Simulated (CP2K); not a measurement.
**GFN1-xTB run of C3H2ClF (SMILES C#CC(F)Cl)**

What is the energy difference between two shapes of C3H2ClF at GFN1-xTB? 

Program for the calculation: CP2K 2026.2.

2 further runs of the same task are left out: 2 set aside as unsound or not needed.

**1. The molecule**

C3H2ClF has 7 atoms, charge 0, and is taken as a singlet. SMILES: `C#CC(F)Cl`. The coordinates come from a GFN2-xTB relaxation.

Bond lengths: C1–C2 1.197 Å, C2–C3 1.444 Å, C3–F4 1.360 Å, C3–Cl5 1.804 Å, C1–H6 1.050 Å, C3–H7 1.098 Å. Angles: C1–C2–C3 177.7°, C2–C3–F4 111.5°, C2–C3–Cl5 109.5°, F4–C3–Cl5 108.2°, C2–C1–H6 178.4°, C2–C3–H7 112.3°, F4–C3–H7 107.6°, Cl5–C3–H7 107.5°.

**2. Energy and forces at GFN1-xTB**

The input, gas.inp:

```
&GLOBAL
  PROJECT gas
  RUN_TYPE ENERGY_FORCE
  PRINT_LEVEL MEDIUM
&END GLOBAL

&FORCE_EVAL
  METHOD QUICKSTEP
  &DFT
    CHARGE 0
    MULTIPLICITY 1
    &QS
      METHOD XTB
      EPS_DEFAULT 1.0E-10
      &XTB
        GFN_TYPE 1
        CHECK_ATOMIC_CHARGES F
      &END XTB
    &END QS
    &POISSON
      PERIODIC NONE
      POISSON_SOLVER ANALYTIC
    &END POISSON
    &SCF
      SCF_GUESS ATOMIC
      EPS_SCF 1.0E-07
      MAX_SCF 50
      &OT ON
        MINIMIZER DIIS
        PRECONDITIONER FULL_ALL
      &END OT
      &OUTER_SCF
        EPS_SCF 1.0E-07
        MAX_SCF 10
      &END OUTER_SCF
    &END SCF
    # extra output
    &PRINT
      &MOMENTS
        PERIODIC F
        REFERENCE COM
        MAX_MOMENT 1
      &END MOMENTS
      &MO_CUBES
        NLUMO 5
        NHOMO -1
        WRITE_CUBE F
      &END MO_CUBES
      &HIRSHFELD OFF
      &END HIRSHFELD
    &END PRINT
  &END DFT
  # structure
  &SUBSYS
    &CELL
      ABC [angstrom] 19.1 18.5 19.9
      PERIODIC NONE
    &END CELL
    &COORD
      C      8.595560     9.350505    11.060780
      C      9.279970     9.160815    10.097270
      C     10.060560     8.944695     8.901440
      F      9.488850     8.011275     8.094820
      Cl    10.184850    10.488725     7.977680
      H      8.018270     9.512565    11.922320
      H     11.081730     8.609675     9.124820
    &END COORD
  &END SUBSYS
  # extra output
  &PRINT
    &FORCES ON
    &END FORCES
  &END PRINT
&END FORCE_EVAL
```

The run is started by

```
OMP_NUM_THREADS=1 cp2k.psmp -i gas.inp -o gas.out
```

The program printed:

```text
CP2K| version string:                                       CP2K version 2026.2
[...]
 GLOBAL| Method name                                                        CP2K
[...]
 GLOBAL| Run type                                                   ENERGY_FORCE
[...]
                             - Atoms:                                          7
[...]
                             - Spherical basis functions:                     29
[...]
 Number of electrons:                                                         28
[...]
     1 OT DIIS     0.15E+00    0.0     0.07771297       -16.6478156476 -1.66E+01
[...]
    12 OT DIIS     0.15E+00    0.0     0.00000005       -16.7318801061 -8.70E-13
  *** SCF run converged in    12 steps ***
[...]
 TB_DIPOLE| Moment [Debye]          0.57673204       0.26201417       2.05701592
 TB_DIPOLE| Derivative [a.u.]       0.00000000       0.00000000       0.00000000
[...]
 ENERGY| Total FORCE_EVAL ( QS ) energy [hartree]            -16.731880106112065
 FORCES| Atomic forces [hartree/bohr]
 FORCES|   Atom     x               y               z               |f|
 FORCES|      1 -2.11111124E-04  2.69973855E-04  8.36527731E-04   9.04009089E-04
 FORCES|      2  4.27003698E-05 -2.68534202E-03 -3.85978563E-03   4.70221545E-03
 FORCES|      3  3.98049517E-03  7.78310402E-03 -1.00407461E-02   1.33130625E-02
 FORCES|      4  1.55280386E-03  3.31020764E-03  4.11550725E-03   5.50509531E-03
 FORCES|      5 -8.29468256E-04 -8.90850190E-03  4.60325037E-03   1.00617761E-02
 FORCES|      6 -3.29978054E-03  1.04549407E-03  5.08550692E-03   6.15174691E-03
 FORCES|      7 -1.23563948E-03 -8.14935674E-04 -7.40260492E-04   1.65496546E-03
 FORCES| Sum     8.54351312E-17  2.49366500E-18 -1.95698492E-16
 FORCES| Total atomic force                                       2.13549245E-16
[...]
```

It took 0.44 s on 1 thread of Arm Neoverse V1, shared host.

**3. The distorted shape, same level**

The input, mol.inp:

```
&GLOBAL
  PROJECT_NAME mol
  RUN_TYPE ENERGY_FORCE
  PRINT_LEVEL MEDIUM
&END GLOBAL

&FORCE_EVAL
  METHOD QS
  &DFT
    CHARGE 0
    MULTIPLICITY 1
    &QS
      METHOD XTB
      EPS_DEFAULT 1.0E-10
      &XTB
        GFN_TYPE 1
        CHECK_ATOMIC_CHARGES F
      &END XTB
    &END QS
    ! isolated system
    &POISSON
      PERIODIC NONE
      POISSON_SOLVER ANALYTIC
    &END POISSON
    ! self-consistent field
    &SCF
      SCF_GUESS ATOMIC
      EPS_SCF 1.0E-07
      MAX_SCF 50
      &OT ON
        MINIMIZER DIIS
        PRECONDITIONER FULL_ALL
      &END OT
      &OUTER_SCF
        EPS_SCF 1.0E-07
        MAX_SCF 10
      &END OUTER_SCF
    &END SCF
    ! extra output
    &PRINT
      &MOMENTS
        PERIODIC F
        REFERENCE COM
        MAX_MOMENT 1
      &END MOMENTS
      &MO_CUBES
        NLUMO 5
        NHOMO -1
        WRITE_CUBE F
      &END MO_CUBES
      &HIRSHFELD OFF
      &END HIRSHFELD
    &END PRINT
  &END DFT
  &SUBSYS
    ! box in angstrom
    &CELL
      ABC [angstrom] 19.1 18.5 19.9
      PERIODIC NONE
    &END CELL
    &COORD
      C      8.565392     9.356516    11.072416
      C      9.264818     9.188074    10.098453
      C     10.040755     8.953278     8.903500
      F      9.467591     7.994442     8.072601
      Cl    10.162119    10.505558     7.985004
      H      7.994509     9.532582    11.914996
      H     11.105491     8.635368     9.141757
    &END COORD
  &END SUBSYS
  ! extra output
  &PRINT
    &FORCES ON
    &END FORCES
  &END PRINT
&END FORCE_EVAL
```

The run is started by

```
OMP_NUM_THREADS=1 cp2k.psmp -i mol.inp -o mol.out
```

The program printed:

```text
CP2K| version string:                                       CP2K version 2026.2
[...]
 GLOBAL| Method name                                                        CP2K
[...]
 GLOBAL| Run type                                                   ENERGY_FORCE
[...]
                             - Atoms:                                          7
[...]
                             - Spherical basis functions:                     29
[...]
 Number of electrons:                                                         28
[...]
     1 OT DIIS     0.15E+00    0.0     0.08141432       -16.6399467961 -1.66E+01
[...]
    12 OT DIIS     0.15E+00    0.0     0.00000007       -16.7288330265 -1.45E-12
  *** SCF run converged in    12 steps ***
[...]
 TB_DIPOLE| Moment [Debye]          0.58831124       0.37058719       2.10974856
 TB_DIPOLE| Derivative [a.u.]       0.00000000       0.00000000       0.00000000
[...]
 ENERGY| Total FORCE_EVAL ( QS ) energy [hartree]            -16.728833026548621
 FORCES| Atomic forces [hartree/bohr]
 FORCES|   Atom     x               y               z               |f|
 FORCES|      1  2.41292556E-02 -5.23448014E-03 -3.39782326E-02   4.20016791E-02
 FORCES|      2 -1.64922874E-02 -3.45882574E-03  1.63116126E-02   2.34526699E-02
 FORCES|      3  1.57293389E-02 -1.54047371E-03 -1.44259128E-02   2.13984140E-02
 FORCES|      4  1.09424462E-02  1.74078401E-02  1.80072786E-02   2.73318881E-02
 FORCES|      5 -1.43143771E-03 -1.19632331E-02  4.36402840E-03   1.28145505E-02
 FORCES|      6 -1.05939310E-02  3.20986459E-03  1.61993006E-02   1.96201923E-02
 FORCES|      7 -2.22833845E-02  1.57930801E-03 -6.47807481E-03   2.32595978E-02
 FORCES| Sum     6.93889390E-18  6.35342473E-17 -4.91794105E-16
 FORCES| Total atomic force                                       4.95929623E-16
[...]
```

Wall time 0.44 s (1 thread of Arm Neoverse V1, shared host).

**4. Summary of results**

At GFN1-xTB:

| quantity | value |
| --- | --- |
| first shape: total energy | -16.73188 Eh |
| first shape: dipole moment (from atomic charges alone) | 2.15 D |
| first shape: HOMO energy | -12.69 eV |
| first shape: dispersion energy | -5.48 kJ/mol |
| first shape: largest force on an atom | 0.685 eV/Å |
| distorted shape: total energy | -16.72883 Eh |
| distorted shape: dipole moment (from atomic charges alone) | 2.22 D |
| distorted shape: HOMO energy | -12.70 eV |
| distorted shape: dispersion energy | -5.47 kJ/mol |
| distorted shape: largest force on an atom | 2.160 eV/Å |
| energy change with the atoms displaced | 0.083 eV |

In words: With the atoms displaced the energy rises by 0.08 eV (8.0 kJ/mol). The first shape isn't relaxed at this level, so the change isn't measured from a minimum. The largest force (first shape) is 0.68 eV/Å: the shape isn't a stationary point for this species at this level. The dipole (first shape) comes from point charges on the atoms alone, without atomic dipoles, so it is partial. The dipole (distorted shape) comes from point charges on the atoms alone, without atomic dipoles, so it is partial.
